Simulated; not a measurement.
The structure below was handed to an optimiser as a first guess. Methane, multiplicity 1.

```xyz
5

C      0.0316     0.0336    -0.0062
H     -0.7383    -0.2838    -0.7465
H      0.1230     1.0544     0.0005
H     -0.3529    -0.3318     0.9583
H      0.9366    -0.4723    -0.2061
```
Charge 0, spin multiplicity 1.

### Question
Describe the outcome of relaxing it with PBE/6-31G*, unrestricted.

### Answer
After 4 energy evaluations the energy has fallen by 3.74 kcal/mol and the intended bonds are there. The end point (Td): minimum.

Final geometry:
```xyz
5

C     -0.0001     0.0001     0.0000
H     -0.7364    -0.2823    -0.7673
H      0.1284     1.0929     0.0010
H     -0.3556    -0.3285     0.9881
H      0.9638    -0.4822    -0.2218
```

No other multiplicity that converged ends lower. At the end point <S²> = 0.00. Bonds are judged by distance (1.2 times the sum of covalent radii, 1.32 for bridging hydrogen, 1.5 where pieces are held stiffly; atoms across a flat four-ring of two O, N, S or halogen bridges, and doubly bridged s-block atoms, are not joined).
